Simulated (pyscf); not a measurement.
**Four-centre exchange: HO–SiH₂–O–SiH₃ + hydrogen fluoride (HF) → F–SiH₂–O–SiH₃ + water (H₂O)**

Gas phase, singlet surface, charge 0. Bonds broken: Si3–O4, H11–F12. Bonds formed: Si3–F12, O4–H11. PySCF, gas phase, ωB97X-D3(BJ)/def2-SVP geometries.

Transition state (Å):

```xyz
12

Si     1.2449     0.0711     0.4979
O     -0.1335    -0.5403    -0.2380
Si    -1.6313     0.1018    -0.4623
O     -2.6344     0.2309     1.0895
H      2.3232    -0.9212     0.2299
H      1.0604     0.1777     1.9707
H      1.6438     1.3806    -0.0820
H     -2.4072    -1.0839    -0.9468
H     -1.8930     1.1438    -1.4846
H     -3.5996     0.2548     1.0589
H     -2.0537     1.1399     1.2755
F     -1.0338     1.6393     0.6764
```

One imaginary mode, 572i cm⁻¹; descent along it reached the two sides named, in the forms told below.

```json
[
 {"bond": "Si3–O4", "change": "breaks", "reactant side (Å)": "1.693", "saddle": "1.852", "product side": "3.0"},
 {"bond": "H11–F12", "change": "breaks", "reactant side (Å)": "0.945", "saddle": "1.284", "product side": "2.163"},
 {"bond": "Si3–F12", "change": "forms", "reactant side (Å)": "3.0", "saddle": "2.004", "product side": "1.637"},
 {"bond": "O4–H11", "change": "forms", "reactant side (Å)": "1.677", "saddle": "1.095", "product side": "0.968"}
]
```

Electronic energies relative to the separated reactants (kcal/mol):

```json
[
 {"level": "ωB97X-D3(BJ)/def2-TZVP", "barrier": "15.6", "reaction energy": "-9.8", "reverse barrier": "25.4"},
 {"level": "PBE/def2-TZVP", "barrier": "12.4", "reaction energy": "-10.1", "reverse barrier": "22.5"},
 {"level": "r²SCAN/def2-TZVP", "barrier": "12.9", "reaction energy": "-10.4", "reverse barrier": "23.3"},
 {"level": "B3LYP-D3(BJ)/def2-TZVP", "barrier": "16.2", "reaction energy": "-10.3", "reverse barrier": "26.5"},
 {"level": "PBE0-D3(BJ)/def2-TZVP", "barrier": "14.5", "reaction energy": "-9.5", "reverse barrier": "23.9"},
 {"level": "M06-2X/def2-TZVP", "barrier": "15.7", "reaction energy": "-9.8", "reverse barrier": "25.5"},
 {"level": "ωB97M-D3(BJ)/def2-TZVP", "barrier": "15.4", "reaction energy": "-10.1", "reverse barrier": "25.5"},
 {"level": "HF/def2-TZVP", "barrier": "32.3", "reaction energy": "-11.5", "reverse barrier": "43.7"}
]
```

With ωB97M-D3(BJ)/def2-TZVP energies and thermal terms (ideal gas, 1 atm, RRHO with modes under 100 cm⁻¹ raised to 100, one conformer, R ln 2 for rigid chiral ones), in kcal/mol:

| T (K) | ΔH‡ | ΔG‡ | ΔH | ΔG |
|---|---|---|---|---|
| 298 | 15.2 | 26.8 | -9.6 | -10.1 |
| 600 | 14.6 | 38.9 | -10.1 | -10.5 |
| 900 | 14.7 | 51.0 | -10.6 | -10.6 |
| 1200 | 14.9 | 63.1 | -11.0 | -10.6 |

On the reactant side the descent ends in a bound adduct, 8.8 kcal/mol under the separated species and 24.4 kcal/mol under the saddle at ωB97X-D3(BJ)/def2-TZVP. On the product side the descent ends in a complex (not fully relaxed), 6.1 kcal/mol under the separated species and 31.5 kcal/mol under the saddle at ωB97X-D3(BJ)/def2-TZVP. One saddle was located; it need not be the lowest between these sides.
